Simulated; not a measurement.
C2H4S2 (`C1CSS1`) at its PBE0-D4/def2-TZVP geometry, where that method's forces vanish. Charge 0, multiplicity 1.

```xyz
8

C    -0.7868    0.0825   -0.0798
C     0.7170    0.3162   -0.1349
S     1.1699   -0.9909    1.0597
S    -0.7014   -1.6841    0.3811
H    -1.3233    0.2490   -1.0143
H    -1.2533    0.6489    0.7280
H     1.1270    0.0723   -1.1164
H     1.0509    1.3062    0.1767
```

What forces (eV/Å) does ωB97M-V/def2-TZVPP give on these atoms in the Gaussian-basis code of the program? (An estimate is asked.)

The calculation gave: 
```
C1  -0.238  0.085 -0.029
C2   0.200  0.130 -0.087
S3   0.069 -0.026  0.061
S4  -0.050 -0.082 -0.003
H5   0.052 -0.004  0.087
H6   0.050 -0.045 -0.079
H7  -0.047  0.028  0.088
H8  -0.036 -0.087 -0.039
```

Wall-clock times of runs on this molecule (8 atoms): PBE0-D4/def2-TZVPP single point, 4 s; PBE0-D4/def2-TZVP vibrational analysis, 2.1 min. They ran on 2 threads of Arm Neoverse V1. The hosts were shared, and the program was a development build.
